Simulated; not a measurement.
CH2S2, SMILES S=CS: the interaction energy of a dimer with the counterpoise correction, run with the DFT code, driven from Python.

Script `ch2s2.py`:
```python
import dft

FIRST = [
    ("S", (-1.4126, 0.4319, 0.8102)),
    ("C", (-0.3799, -0.4357, -0.0885)),
    ("S", (1.2203, 0.1289, -0.4318)),
    ("H", (-0.5582, -1.4102, -0.5067)),
    ("H", (1.1303, 1.2851, 0.2169)),
]
SECOND = [
    ("S", (4.8008, 0.3719, 2.7215)),
    ("C", (3.3168, 1.0155, 2.6191)),
    ("S", (1.9162, 0.031, 2.3617)),
    ("H", (3.0604, 2.0537, 2.7322)),
    ("H", (2.5455, -1.1374, 2.295)),
]

def energy(atoms, ghosts=()):
    molecule = dft.Crystal.molecule()
    for symbol, xyz in atoms:
        molecule = molecule.atom(symbol, xyz)
    calc = (
        molecule.calculation()
        .basis(gaussian="def2-SVP")
        .functional("B3LYP")
        .scf(lower_state_search="off")
    )
    deck = calc.input()
    if ghosts:
        deck = deck.set(dft.key.basis.gaussian.ghost_atoms, [{"symbol": s, "position_ang": list(xyz)} for s, xyz in ghosts])
    return dft.Session.from_dict(deck).plan().execute().report["free_energy_ev"]

both = energy(FIRST + SECOND)
alone = energy(FIRST) + energy(SECOND)
ghosted = energy(FIRST, SECOND) + energy(SECOND, FIRST)
print(f"dimer {both:.6f} eV")
print(f"interaction, uncorrected   {(both - alone):8.3f} eV")
print(f"interaction, counterpoise  {(both - ghosted):8.3f} eV")
print(f"basis-set superposition    {(alone - ghosted):8.3f} eV")
```

How large is the interaction at this pose, and how much of it is basis-set superposition?

Uncorrected it is 0.486 eV, with the counterpoise correction 0.574 eV; the difference, 0.09 eV, is the superposition error. In this basis both values are repulsive.

What the script printed:

```console
$ python ch2s2.py
dimer -45465.453015 eV
interaction, uncorrected      0.486 eV
interaction, counterpoise     0.574 eV
basis-set superposition       0.088 eV
```

These settings explore the input space; basis and method may be short of convergence. The dimer is a generated trial pose of unrelaxed monomers, not a minimum, so the figure is no binding energy, and the basis set is small. b3lyp holds the VWN-RPA fit, as in Gaussian; the form of ORCA and Turbomole is b3lyp5. This level lacks the dispersion part of the attraction (electrostatics and induction are there), which can decide the sign where the interaction is weak. Run time: 9 s on 1 thread of Arm Neoverse V1, with other jobs on the host, peak memory 0.28 GiB.
